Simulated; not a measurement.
in.yaml

```yaml
crystal:
  periodic: [false, false, false]
  atoms:
    - {symbol: Si, position_ang: [0.000000, 0.000000, 0.368505]}
    - {symbol: P, position_ang: [0.000000, 0.000000, -4.290278]}
    - {symbol: H, position_ang: [0.000000, 0.000000, 3.921773]}
basis:
  gaussian: {orbitals: 6-31G}
correlation: {method: fci, electrons: outside_noble_gas}
```

```sh
$ dft run in.yaml --threads 1 --pin off --events-out ev --progress --plain --max-ram 2393MiB
```

Log:

```
524 factors; integrals over basis functions are off by at most 1.3e-7 eV
mean field evaluation 1: about -17128.8968 eV, gradient 1.9e1 eV
mean field evaluation 2: about -17128.8967 eV, gradient 1.9e1 eV
mean field evaluation 4: about -17133.3250 eV, gradient 8.3e0 eV
mean field evaluation 8: about -17134.7611 eV, gradient 2.3e0 eV
mean field evaluation 16: about -17134.8349 eV, gradient 1.3e-6 eV
mean field evaluation 32: about -17134.8367 eV, gradient 4.1e-1 eV
mean field evaluation 64: about -17134.8538 eV, gradient 2.0e-2 eV
mean field evaluation 96: about -17133.9319 eV, gradient 5.3e-4 eV
mean field evaluation 128: about -17134.6588 eV, gradient 1.1e0 eV
mean field evaluation 160: about -17134.8562 eV, gradient 4.4e-2 eV
mean field evaluation 192: about -17134.8553 eV, gradient 1.1e-1 eV
mean field evaluation 224: about -17134.8297 eV, gradient 5.4e-1 eV
mean field evaluation 256: about -17134.2119 eV, gradient 6.0e0 eV
mean field evaluation 288: about -17134.0108 eV, gradient 5.9e0 eV
mean field evaluation 320: about -17134.8449 eV, gradient 8.9e-1 eV
mean field evaluation 352: about -17133.6030 eV, gradient 1.5e0 eV
mean field evaluation 384: about -17134.8535 eV, gradient 3.7e-2 eV
mean field evaluation 416: about -17134.8349 eV, gradient 7.6e-6 eV
mean field -17134.85630099 eV, -629.6943546387 hartree, gradient 3.0e-6 eV, S^2 0.000000; 26 other end points of the search recorded, 0 dependent functions left out; unrestricted orbitals would lower it
mean field evaluation 448: about -17142.3457 eV, gradient 9.5e-4 eV
determinant -17134.83487691 eV, -629.6935673181 hartree, with singles and doubles -17140.07615508 eV, -629.8861807385 hartree
determinant -17134.63725566 eV, -629.6863048713 hartree, with singles and doubles -17140.99491370 eV, -629.9199444947 hartree
determinant -17133.93189277 eV, -629.6603832633 hartree, with singles and doubles -17139.82532357 eV, -629.8769628502 hartree
determinant -17133.88937613 eV, -629.6588208053 hartree, with singles and doubles -17139.80048826 eV, -629.8760501697 hartree
determinant -17134.83487691 eV, -629.6935673181 hartree, with singles and doubles -17141.34621568 eV, -629.9328546044 hartree
determinant -17134.63725566 eV, -629.6863048713 hartree, with singles and doubles -17143.06492223 eV, -629.9960159052 hartree
unrestricted determinant -17142.34566436 eV, -629.9695836658 hartree, S^2 2.9649
10 core orbitals not correlated: weight in the atoms' cores, before any rotation towards them, 1.000 or more for the frozen orbitals, at most 0.000 for the correlated occupied ones
reference -17134.83487691 eV, -629.6935673181 hartree; 5, 5 occupied and 13, 13 virtual orbitals, 524 factors
state -17144.69277041 eV, -630.0558382222 hartree
10 core orbitals not correlated: weight in the atoms' cores, before any rotation towards them, 1.000 or more for the frozen orbitals, at most 0.000 for the correlated occupied ones
state -17144.69475248 eV, -630.0559110623 hartree
Total energy: -17144.69475248 eV, -630.0559110623 hartree
```

Ran on 1 thread of Arm Neoverse V2, shared host: 6.9 min wall, 1.7 GiB peak host memory.
